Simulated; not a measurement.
Consider the substitution at a C–F bond: `N=C(O)F` + NH₃ → `N=C(N)O` + H–F.

Calculated with an electronic-structure code (gas phase, PBE0-D4/def2-TZVP geometries, no zero-point term in ΔE). CBS: MP2 limit from def2 TZ/QZ plus the TZ coupled-cluster correction, frozen cores. This one scheme is used for every species. One conformer a species, not always the lowest.

```json
{"species": "`N=C(O)F`", "CCSD(T)/CBS(def2) energy (Eh)": "-268.91127"}
{"species": "NH₃", "CCSD(T)/CBS(def2) energy (Eh)": "-56.50880"}
{"species": "`N=C(N)O`", "CCSD(T)/CBS(def2) energy (Eh)": "-225.03467"}
{"species": "H–F", "CCSD(T)/CBS(def2) energy (Eh)": "-100.39570"}
```

(1) Work out ΔE.

Largest T1 diagnostic among the species: 0.013.

Results:

(1) ΔE = (-225.03467) + (-100.39570) − (-268.91127) − (-56.50880) = -0.01030 Eh = -6.5 kcal/mol.

From PBE to PBE0 (25 % exact exchange), in def2-TZVPP and without D4, ΔE moves by −0.8 kcal/mol. In def2-TZVPP, CCSD(T) changes the Hartree–Fock value by −2.0 kcal/mol (the triples alone add −0.1 kcal/mol) and MP2 changes it by −3.8 kcal/mol. Leaving LDA and LC-ωPBE aside and taking each functional with its dispersion term where it has one, the values, not all of them listed here, spread over 3.4 kcal/mol, from PBE-QIDH to B97M-V. LDA lies −1.8 kcal/mol from PBE without D4.

Wall times of runs on species here (2 to 8 atoms): PBE0-D4/def2-TZVPP single point (4 runs), 0.15 to 2 s each; PBE0-D4/def2-TZVP vibrational analysis (4 runs), 1.2 to 64 s each. They ran on 2 threads of AMD EPYC 7R13 or Arm Neoverse V2 (where recorded). Some hosts were shared with other jobs. The program was a development build.
